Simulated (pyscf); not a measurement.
**Insertion: H₂P–Ga [singlet] + water (H₂O) → HO–GaH–PH₂**

Gas phase, singlet surface, charge 0. Bonds broken: O5–H6. Bonds formed: Ga1–O5, Ga1–H6. PySCF, gas phase, ωB97X-D3(BJ)/def2-SVP geometries. Correlated levels are frozen-core, on RHF or UHF. ΔMP2 is the change of the MP2 total energy from the triple- to the quadruple-zeta basis.

Transition state (Å):

```xyz
7

Ga    -0.1298    -0.0308     0.8047
P      0.4100     1.2723    -1.0460
H      1.7567     1.4867    -0.6339
H      0.7062     0.1123    -1.8214
O     -1.5036    -1.4024     0.4132
H     -1.1152    -0.9850     1.7116
H     -2.3886    -1.2502     0.0426
```

One imaginary mode, 1516i cm⁻¹; descent along it reached the two sides named, in the forms told below.

```json
[
 {"bond": "O5–H6", "change": "breaks", "reactant side (Å)": "0.965", "saddle": "1.418", "product side": "2.8"},
 {"bond": "Ga1–O5", "change": "forms", "reactant side (Å)": "2.445", "saddle": "1.980", "product side": "1.786"},
 {"bond": "Ga1–H6", "change": "forms", "reactant side (Å)": "3.1", "saddle": "1.644", "product side": "1.558"}
]
```

Electronic energies relative to the separated reactants (kJ/mol):

```tsv
level	barrier	reaction energy	reverse barrier
ωB97X-D3(BJ)/def2-TZVP	135.0	-128.4	263.4
PBE/def2-TZVP	93.7	-108.6	202.3
r²SCAN/def2-TZVP	91.2	-137.1	228.3
B3LYP-D3(BJ)/def2-TZVP	126.7	-103.5	230.2
PBE0-D3(BJ)/def2-TZVP	116.2	-119.0	235.2
M06-2X/def2-TZVP	127.6	-125.2	252.8
ωB97M-D3(BJ)/def2-TZVP	137.6	-110.8	248.5
HF/def2-TZVP	211.8	-111.8	323.7
MP2/def2-QZVPP	118.4	-133.2	251.6
CCSD/def2-TZVPP	148.3	-121.4	269.8
CCSD(T)/def2-TZVPP	130.6	-124.5	255.1
CCSD(T)/def2-TZVPP + ΔMP2(QZVPP)	131.7	-118.4	250.1
```

With CCSD(T)/def2-TZVPP + ΔMP2(QZVPP) energies and thermal terms (ideal gas, 1 atm, RRHO with modes under 100 cm⁻¹ raised to 100, one conformer, R ln 2 for rigid chiral ones), in kJ/mol:

| T (K) | ΔH‡ | ΔG‡ | ΔH | ΔG |
|---|---|---|---|---|
| 298 | 120.5 | 161.5 | -121.4 | -78.5 |
| 600 | 122.5 | 202.5 | -118.5 | -35.7 |
| 900 | 126.1 | 241.8 | -113.3 | +4.6 |
| 1200 | 130.0 | 279.7 | -107.5 | +43.0 |

On the reactant side the descent ends in a bound adduct (not fully relaxed), 42.9 kJ/mol under the separated species and 177.9 kJ/mol under the saddle at ωB97X-D3(BJ)/def2-TZVP. One saddle was located; it need not be the lowest between these sides. The CCSD(T) − MP2 part came from the unnamed code, without density fitting, on the same reference. The frozen core leaves the outer d or s,p core shells of the metals and heavy elements correlated in the MP2 and CC values, and def2-TZVPP describes them poorly, which can shift differences by a few kcal/mol. Elements up to Kr have no core potential and no relativistic terms here.
